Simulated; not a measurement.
A run for the program: U-CCSD(T)/cc-pVDZ on NO, 2S+1 = 2, a point of a bond scan (R = 1.546 Å).

Input:
```yaml
crystal:
  periodic: [false, false, false]
  atoms:
    - {symbol: N, position_ang: [-0.00000000, -0.00000000, -0.61062682]}
    - {symbol: O, position_ang: [0.00000000, 0.00000000, 0.93502231]}
basis:
  gaussian:
    orbitals: cc-pVDZ
magnetization: {spin_polarized: true, initial_magnetization: 1}
correlation: {method: ccsd_t, electrons: outside_noble_gas}
scf: {omitted_lower_state_checks: [cluster_reference]}
```

The log:

```
Functional definition: HF
[...]
these checks for a lower state are left out or cut short: cluster_reference
integrals: 0.00 GiB planned
269 factors; integrals over basis functions are off by at most 1.6e-3 eV
mean field: 0.05 GiB planned
mean field evaluation 1: about -3508.5651 eV, gradient 2.7e1 eV
mean field evaluation 2: about -3508.5680 eV, gradient 2.7e1 eV
mean field evaluation 4: about -3511.8807 eV, gradient 2.8e0 eV
mean field evaluation 8: about -3512.1733 eV, gradient 1.1e0 eV
mean field evaluation 16: about -3512.2058 eV, gradient 1.4e-1 eV
mean field evaluation 32: about -3512.3890 eV, gradient 1.3e0 eV
mean field evaluation 64: about -3515.1016 eV, gradient 2.5e-3 eV
mean field evaluation 96: about -3512.5282 eV, gradient 2.5e-2 eV
mean field evaluation 128: about -3511.1123 eV, gradient 1.1e0 eV
mean field evaluation 160: about -3515.0268 eV, gradient 2.0e0 eV
mean field evaluation 192: about -3512.2078 eV, gradient 1.2e-2 eV
mean field -3515.10156490 eV, -129.1775998887 hartree, gradient 1.7e-6 eV, S^2 1.818553; 14 other end points of the search recorded, 0 dependent functions left out
2 core orbitals not correlated
reference -3515.10156490 eV, -129.1775998887 hartree; 6, 5 occupied and 20, 21 virtual orbitals, 269 factors
second order -6.44382093 eV of doubles, -0.00000000 eV of singles
coupled cluster: 0.06 GiB planned
cycle   1  -6.95689857 eV  change   -5.1e-1 eV  update   9.7e-2
cycle   2  -7.35540140 eV  change   -4.0e-1 eV  update   4.9e-2
cycle   3  -7.61197462 eV  change   -2.6e-1 eV  update   4.4e-2
cycle   4  -7.72093313 eV  change   -1.1e-1 eV  update   2.8e-2
cycle   5  -7.78945278 eV  change   -6.9e-2 eV  update   1.9e-2
cycle   6  -7.86700847 eV  change   -7.8e-2 eV  update   1.4e-2
cycle   7  -7.92115851 eV  change   -5.4e-2 eV  update   8.7e-3
cycle   8  -7.94624350 eV  change   -2.5e-2 eV  update   4.6e-3
cycle   9  -7.95025827 eV  change   -4.0e-3 eV  update   2.6e-3
cycle  10  -7.95525964 eV  change   -5.0e-3 eV  update   1.7e-3
cycle  11  -7.95602324 eV  change   -7.6e-4 eV  update   1.0e-3
cycle  12  -7.95561237 eV  change    4.1e-4 eV  update   5.5e-4
cycle  13  -7.95643155 eV  change   -8.2e-4 eV  update   3.0e-4
cycle  14  -7.95630013 eV  change    1.3e-4 eV  update   1.4e-4
cycle  15  -7.95648012 eV  change   -1.8e-4 eV  update   7.1e-5
cycle  16  -7.95637154 eV  change    1.1e-4 eV  update   3.4e-5
cycle  17  -7.95631300 eV  change    5.9e-5 eV  update   1.8e-5
cycle  18  -7.95626918 eV  change    4.4e-5 eV  update   1.1e-5
cycle  19  -7.95627126 eV  change   -2.1e-6 eV  update   6.0e-6
coupled cluster: 0.06 GiB planned
perturbative correction -0.38996616 eV, -0.0143309919 hartree
WARN: the results are in doubt because among natural orbitals full CI differs from the method by -0.085 eV
Total energy: -3523.44780232 eV, -129.4843184566 hartree
In doubt: among natural orbitals full CI differs from the method by -0.085 eV
Checks for a lower state left out: cluster_reference
```

The run converged. Its determinant has ⟨S²⟩ = 1.82, a mixture of spin states.

Warnings raised: large difference.

Cost: around 2.1 core-seconds (rough).
